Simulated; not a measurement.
**BSiH2 (doublet): wave-function methods side by side at distance Si1–H4 = 1.501 Å, cc-pVDZ**

How much of the correlation energy of BSiH2 (doublet) does each wave-function method recover here?

Method: cc-pVDZ, core rule «outside noble gas», up to 6 orbitals frozen; program: unnamed code, Gaussian basis.

The runs, in order: UHF; CCSD(T) on ROHF; CCSD(T) on UHF; BCCD(T) on ROHF; CISD; CCSDT(Q) on ROHF; CCSDT(Q) on UHF; CASSCF and MRCISD+Q, 3 electrons in 3 orbitals; CASSCF and NEVPT2, 3 electrons in 3 orbitals; CASSCF and MRCISD+Q, 9 electrons in 10 orbitals; CASSCF and NEVPT2, 9 electrons in 10 orbitals.

19 further runs of the same task are left out: 1 for a mislabelled method, 11 that didn't finish, 7 set aside as unsound or not needed.

**1. The system**

The geometry derives from a PBE0/def2-TZVP stationary point (not a proven minimum). One bond is set to the value named and the two fragments are kept rigid.

4 atoms, charge 0, spin multiplicity 2.

Atoms are counted from 1 here; the program's logs count them from 0.

Bond lengths: Si1–B2 1.954 Å, Si1–H3 1.501 Å, Si1–H4 1.501 Å. Angles: B2–Si1–H3 102.8°, B2–Si1–H4 102.8°, H3–Si1–H4 107.0°.

Coordinates:

```xyz
4
BH2Si
Si   -0.0850    0.0000    0.4943
B     0.0885    0.0000   -1.4519
H     0.7098   -1.2068    0.8997
H     0.7098    1.2068    0.8997
```

**2. UHF**

in.yaml

```yaml
crystal:
  periodic: [false, false, false]
  atoms:
    - {symbol: Si, position_ang: [-0.085001, 0.000000, 0.494288]}
    - {symbol: B, position_ang: [0.088473, -0.000001, -1.451856]}
    - {symbol: H, position_ang: [0.709774, -1.206838, 0.899706]}
    - {symbol: H, position_ang: [0.709775, 1.206839, 0.899704]}
basis:
  gaussian: {orbitals: cc-pVDZ}
magnetization: {spin_polarized: true, initial_magnetization: 1}
hamiltonian: {xc: hf}
output: {orbitals: {seedname: orbitals}}
```

Launch:

```sh
> dft run in.yaml --threads 1 --pin off --events-out ev --progress --plain --max-ram 2393MiB
```

The runs that follow: CCSD(T) on ROHF; CCSD(T) on UHF; BCCD(T) on ROHF; CISD; CCSDT(Q) on ROHF; CCSDT(Q) on UHF; CASSCF and MRCISD+Q, 3 electrons in 3 orbitals; CASSCF and NEVPT2, 3 electrons in 3 orbitals; CASSCF and MRCISD+Q, 9 electrons in 10 orbitals; CASSCF and NEVPT2, 9 electrons in 10 orbitals.

Before running them: what should the planned runs give, taken together? Wanted: RCCSDT(Q) below the RHF energy; RMP2 from RCCSDT(Q); UMP2 from RCCSDT(Q); RCCSD from RCCSDT(Q); RCCSD(T) from RCCSDT(Q); UCCSD(T) from RCCSDT(Q); UCCSDT(Q) from RCCSDT(Q); NEVPT2 pair from RCCSDT(Q); MRCISD+Q pair from RCCSDT(Q).

The runs gave:

| quantity | value |
| --- | --- |
| RCCSDT(Q) below the RHF energy | -5.6897 eV |
| RMP2 from RCCSDT(Q) | +1416.4 meV |
| UMP2 from RCCSDT(Q) | +1720.2 meV |
| RCCSD from RCCSDT(Q) | +323.1 meV |
| RCCSD(T) from RCCSDT(Q) | +66.9 meV |
| UCCSD(T) from RCCSDT(Q) | +116.2 meV |
| UCCSDT(Q) from RCCSDT(Q) | -4.7 meV |
| NEVPT2 pair from RCCSDT(Q) | +1247.2 meV |
| MRCISD+Q pair from RCCSDT(Q) | +104.2 meV |
| NEVPT2 valence from RCCSDT(Q) | +831.5 meV |
| levels within 1 kcal/mol (43 meV) | RCCSDT, UCCSDT, UCCSDT(Q) |
| T1 diagnostic | 0.045 |
| effectively unpaired electrons | 1.20 |

In words: RCCSD(T) misses by +66.9 meV, 1.2 % of the correlation energy. CCSD(T) misses by +66.9 meV on the restricted determinant and by +116.2 meV on the unrestricted one; the two need not hold the same state or core. The occupations show some static correlation. Of the multireference levels listed MRCISD+Q valence comes nearest in total energy (+48.1 meV), which doesn't show that its space is the better one. Coupled cluster took another determinant than the lowest Hartree-Fock one. These misses are within one basis, not against nature; the frozen cores of restricted and unrestricted runs differ, which can shift their rows.

Cost: 11 timed runs behind this (inputs of 4 atoms) took 0.99 to 26 s of wall time each (median 5.5 s), on one thread of Arm Neoverse V1. Of these: BCCD(T)/cc-pVDZ, 4.9 s; CCSD(T)/cc-pVDZ (2 runs), 5.5 to 9 s each; CCSDT(Q)/cc-pVDZ (2 runs), 23 to 26 s each. This isn't a like-for-like benchmark. The hosts were shared, so the times are rough. The program was a development build.
